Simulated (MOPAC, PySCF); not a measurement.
Noncovalent pair: H2O (SMILES O) (first 3 atoms) with C2H2 (SMILES C#C); geometry from B3LYP-D3(BJ)/def2-TZVP.
(charge 0, multiplicity 1):
```xyz
7

O      0.08452    -0.31129    -0.10994
H      0.94370    -0.13828    -0.50904
H     -0.54013     0.24481    -0.58741
C     -0.05013    -0.12268     3.10197
C     -0.08339     0.02287     4.29100
H     -0.01884    -0.24594     2.03995
H     -0.11398     0.14773     5.34560
```

Counterpoise-corrected where a basis set is named; no monomer relaxation. Rows marked so take none.

Rows in 3-21G, 6-31G* carry no dispersion term and start afresh at each structure (6-31G* with six Cartesian d functions). The state that PM7 reach isn't checked; PM7 holds dispersion and hydrogen-bond terms.

Codes used: MOPAC for PM7 (differences of heats of formation); PySCF for 3-21G rows, 6-31G* rows. Each number belongs to the level named beside it.

Problem. One of these levels gives -8.08 kcal/mol for the interaction energy. Name it.
A. PM7
B. HF/6-31G* (no counterpoise)
C. HF/6-31G*
D. HF/3-21G (no counterpoise)

Solution. D, HF/3-21G (no counterpoise). The others give -1.39 (PM7), -2.57 (HF/6-31G*), -3.25 (HF/6-31G* (no counterpoise))
